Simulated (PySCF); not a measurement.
Consider 1,1,2-trifluoroethane, `FCC(F)F` (C2H3F3). Coordinates in Å; atoms count from 1 in this order:
```
F     1.2750    0.4934   -1.1409
C     0.7228   -0.2439   -0.1364
C    -0.7041    0.1944    0.0904
F    -1.2618   -0.6335    1.0006
F    -0.7331    1.4476    0.5804
H     1.2889   -0.0970    0.7988
H     0.7327   -1.3128   -0.4050
H    -1.3025    0.1692   -0.8377
```

Energies: M06-2X/def2-TZVP (PySCF, density fitting, integration grid level 3) on PBE0-D3(BJ)/def2-SVP structures. Zero-point and thermal terms (298.15 K, 1 bar) come from unscaled PBE0-D3(BJ)/def2-SVP harmonic frequencies, with soft modes damped to free rotors in the entropy.

(1) Rank these bonds by dissociation enthalpy, weakest first.
A. C2–H
B. F1–C2
C. C3–F4
D. C2–C3

Not ranked, since the method can't order them against a listed neighbour: C3–H (421 kJ/mol).

(2) For C3–F4, what are ΔE (electronic) and ΔG(298 K) of the homolysis?

## Answers

(1) D (392 kJ/mol), A (418 kJ/mol), B (468 kJ/mol), C (499 kJ/mol).

(2) ΔE = 511 and ΔG = 453 kJ/mol, beside ΔH = 499 kJ/mol. The radicals are `F[CH]CF` and F•.

Note: the order of C2–H and C3–H is undecided: the gaps lie inside the method's error (some 10 kJ/mol, one structure a species).

The PySCF run behind this (8 atoms in its input) took 13 min of wall time on one thread of Arm Neoverse V1, with a peak memory of 0.4 GiB. The host was shared, so the time is rough.
